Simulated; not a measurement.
Input (PBE0/def2-SVP):

Input:
```yaml
crystal:
  periodic: [false, false, false]
  atoms:
    - {symbol: B, position_ang: [0.00000000, 0.00000000, 0.00000000]}
basis:
  gaussian:
    orbitals: def2-SVP
hamiltonian:
  xc: {name: PBE0}
magnetization: {spin_polarized: true, initial_magnetization: 1}
scf: {lower_state_search: full}
```

Output:

```
Functional definition: PBE0
integrals: 0.00 GiB planned
134 factors; their error is unknown
mean field: 0.04 GiB planned
mean field evaluation 1: about -669.0578 eV, gradient 2.4e0 eV
mean field evaluation 2: about -669.1102 eV, gradient 4.7e-1 eV
mean field evaluation 4: about -669.1095 eV, gradient 7.9e-2 eV
mean field evaluation 8: about -669.1095 eV, gradient 1.6e-5 eV
mean field evaluation 16: about -669.1114 eV, gradient 2.7e-1 eV
mean field evaluation 32: about -669.1095 eV, gradient 2.2e-4 eV
mean field -669.10951838 eV, -24.5893212619 hartree, gradient 1.6e-5 eV, S^2 0.752361; 2 other end points of the search recorded, 0 dependent functions left out
reference -669.10953556 eV, -24.5893218931 hartree; 3, 2 occupied and 11, 12 virtual orbitals, 134 factors
Total energy: -669.10953556 eV, -24.5893218931 hartree
```
